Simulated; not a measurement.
**BN (boron nitride): levels of theory compared**

We compute a comparison of 6 runs (U-revPBE/6-31G, UB2PLYP/6-31G, UPBE0/6-31G, RPA@PBE/3-21G, UMP2/6-31G, UCCSDT/6-31G) of BN (boron nitride). 

The calculation is run with an electronic-structure code.

66 further runs of the same task are left out: 66 set aside as unsound or not needed.

### 1 The system as given

The species is BN (2 atoms), meant as a triplet with charge 0. As SMILES, `B#N`. The N2–B1 distance was set to 1.585 Å, away from the relaxed value.

Bond lengths: B1–N2 1.585 Å.

### 2 A single-point energy at U-revPBE/6-31G (run 1)

The input, run.yaml:

```yaml
crystal:
  periodic: [false, false, false]
  atoms:
    - {symbol: B, position_ang: [0.000000, 0.000000, -0.317070]}
    - {symbol: N, position_ang: [0.000000, 0.000000, 1.268430]}
basis:
  gaussian:
    orbitals: 6-31G
magnetization:
  spin_polarized: true
  initial_magnetization: 2
hamiltonian:
  xc: {name: revPBE}
accuracy: high
```

Command:

```bash
$ dft run run.yaml --threads 1 --pin off --max-ram 2610MiB --events-out events.jsonl --progress --plain --runs-dir runs
```

Standard output:

```text
Warning: RAYON_NUM_THREADS=1 ignored (pool sized by the plan → 1); use --threads N
Functional definition: revPBE
  name "revPBE"
  parameter kappa = 1.245
  parameter beta = 0.06672455060314922
  exchange = pbe_x(kappa = kappa, mu = beta*pi^2/3)
  correlation = pbe_c(beta = beta)
418 factors; integrals over basis functions are off by at most 3.5e-9 eV
mean field evaluation 1: about -2153.4846 eV, gradient 3.2e1 eV
mean field evaluation 2: about -2073.0884 eV, gradient 9.5e1 eV
mean field evaluation 4: about -2159.1680 eV, gradient 1.9e0 eV
mean field evaluation 8: about -2159.1922 eV, gradient 3.3e-2 eV
mean field evaluation 16: about -2159.1922 eV, gradient 6.8e-6 eV
mean field evaluation 32: about -2159.1915 eV, gradient 2.3e-1 eV
mean field -2159.19224208 eV, -79.3488513434 hartree, gradient 9.2e-9 eV, S^2 2.003638; 6 other end points of the search recorded, 0 dependent functions left out
reference -2159.19224430 eV, -79.3488514250 hartree; 7, 5 occupied and 11, 13 virtual orbitals, 418 factors
Total energy: -2159.19224430 eV, -79.3488514250 hartree
```

Run time: 0.54 s. Hardware: 1 thread of AMD EPYC 9R45 (Zen 5), shared host.

### 3 A single-point energy at UB2PLYP/6-31G (run 2)

The input, molecule.yaml:

```yaml
basis:
  gaussian:
    orbitals: 6-31G
crystal:
  periodic: [false, false, false]
  atoms:
    - symbol: B
      position_ang: [0.000000, 0.000000, -0.317070]
    - symbol: "N"
      position_ang: [0.000000, 0.000000, 1.268430]
magnetization:
  spin_polarized: true
  initial_magnetization: 2
hamiltonian:
  xc: {name: B2PLYP}
correlation:
  frozen_orbitals: {B: 1, "N": 1}
accuracy: high
```

Command:

```bash
$ dft run molecule.yaml --threads 1 --pin off --max-ram 2610MiB --events-out events.jsonl --progress --plain --runs-dir runs
```

Standard output, cut to the lines that bear on the results:

```text
Warning: RAYON_NUM_THREADS=1 ignored (pool sized by the plan → 1); use --threads N
Functional definition: B2PLYP
  name "B2PLYP"
[...]
418 factors; integrals over basis functions are off by at most 3.5e-9 eV
[...]
mean field -2155.43883699 eV, -79.2109162504 hartree, gradient 1.1e-8 eV, S^2 2.218184; 5 other end points of the search recorded, 0 dependent functions left out
2 core orbitals not correlated: weight in the atoms' cores, before any rotation towards them, 1.000 or more for the frozen orbitals, at most 0.000 for the correlated occupied ones
reference -2155.43885172 eV, -79.2109167919 hartree; 5, 3 occupied and 11, 13 virtual orbitals, 418 factors
second order -3.54010035 eV of doubles, -0.00000000 eV of singles
Total energy: -2156.39467882 eV, -79.2460427897 hartree
```

Wall time 0.84 s (1 thread of AMD EPYC 9R45 (Zen 5), shared host).

Runs 3 to 4 aren't shown in full; the table further down has their settings and results.

### 4 The energy at UMP2/6-31G (run 5)

Edit run.yaml of step 2 so:

```diff
@@ -8,2 +8,6 @@
     orbitals: 6-31G
+correlation:
+  method: mp2
+  frozen_orbitals: {B: 1, "N": 1}
+accuracy: high
 magnetization:
@@ -11,4 +15 @@
   initial_magnetization: 2
-hamiltonian:
-  xc: {name: revPBE}
-accuracy: high
```

Command:

```bash
$ dft run run.yaml --threads 1 --pin off --max-ram 2610MiB --events-out events.jsonl --progress --plain --runs-dir runs
```

Standard output, cut to the lines that bear on the results:

```text
Warning: RAYON_NUM_THREADS=1 ignored (pool sized by the plan → 1); use --threads N
Functional definition: HF
  name "HF"
[...]
418 factors; integrals over basis functions are off by at most 3.5e-9 eV
[...]
mean field -2148.13751074 eV, -78.9425974597 hartree, gradient 4.0e-8 eV, S^2 2.377602; 15 other end points of the search recorded, 0 dependent functions left out
2 core orbitals not correlated: weight in the atoms' cores, before any rotation towards them, 1.000 or more for the frozen orbitals, at most 0.000 for the correlated occupied ones
reference -2148.13751074 eV, -78.9425974597 hartree; 5, 3 occupied and 11, 13 virtual orbitals, 418 factors
second order -2.25356425 eV of doubles, -0.00000000 eV of singles
Total energy: -2150.39107499 eV, -79.0254144183 hartree
```

Run time: 0.2 s. Hardware: 1 thread of AMD EPYC 9R45 (Zen 5), shared host.

### 5 The energy at UCCSDT/6-31G (run 6)

The input, in.yaml:

```yaml
crystal:
  periodic: [false, false, false]
  atoms:
    - symbol: B
      position_ang: [0.000000, 0.000000, -0.317070]
    - symbol: N
      position_ang: [0.000000, 0.000000, 1.268430]
basis:
  gaussian:
    orbitals: 6-31G
magnetization:
  spin_polarized: true
  initial_magnetization: 2
correlation:
  method: ccsdt
  frozen_orbitals: {B: 1, "N": 1}
scf:
  omitted_lower_state_checks: [cluster_reference, increment]
accuracy: high
```

Command:

```bash
$ dft run in.yaml --threads 1 --pin off --max-ram 2610MiB --events-out events.jsonl --progress --plain --runs-dir runs
```

Standard output:

```text
Warning: RAYON_NUM_THREADS=1 ignored (pool sized by the plan → 1); use --threads N
[... 19 lines left out ...]
2 core orbitals not correlated: weight in the atoms' cores, before any rotation towards them, 1.000 or more for the frozen orbitals, at most 0.000 for the correlated occupied ones
[... 66 lines left out ...]
Total energy: -2151.30325110 eV, -79.0589362722 hartree
Checks for a lower state left out: cluster_reference, increment
```

Run time: 0.9 s. Hardware: 1 thread of AMD EPYC 9R45 (Zen 5), shared host.

### 6 The series

| run | level | frozen core orbitals | energy (Eh) | ⟨S²⟩ | wall time |
| --- | --- | --- | --- | --- | --- |
| 1 | U-revPBE/6-31G | – | -79.348851 | 2.004 | 0.54 s |
| 2 | UB2PLYP/6-31G | 2 | -79.246043 | 2.218 | 0.84 s |
| 3 | UPBE0/6-31G | – | -79.251818 | 2.011 | 0.38 s |
| 4 | RPA@PBE/3-21G | 2 | -78.740926 | 2.003 | 0.92 s |
| 5 | UMP2/6-31G | 2 | -79.025414 | 2.378 | 0.2 s |
| 6 | UCCSDT/6-31G | 2 | -79.058936 | 2.378 | 0.9 s |

### 7 What came out

| quantity | value |
| --- | --- |
| run 6: total energy | -79.05894 Eh |
| run 6: correlation energy (2 core orbitals frozen) | -116.3 mEh |
| run 6: ⟨S²⟩ of the reference determinant | 2.378 |
| run 6: T1 diagnostic | 0.147 |

Totals of different functionals can't be ranked against each other. Spin contamination of the reference: run 5 ⟨S²⟩ = 2.38, run 6 ⟨S²⟩ = 2.38, run 2 ⟨S²⟩ = 2.22. All runs together took 3.8 s, the longest 0.92 s.
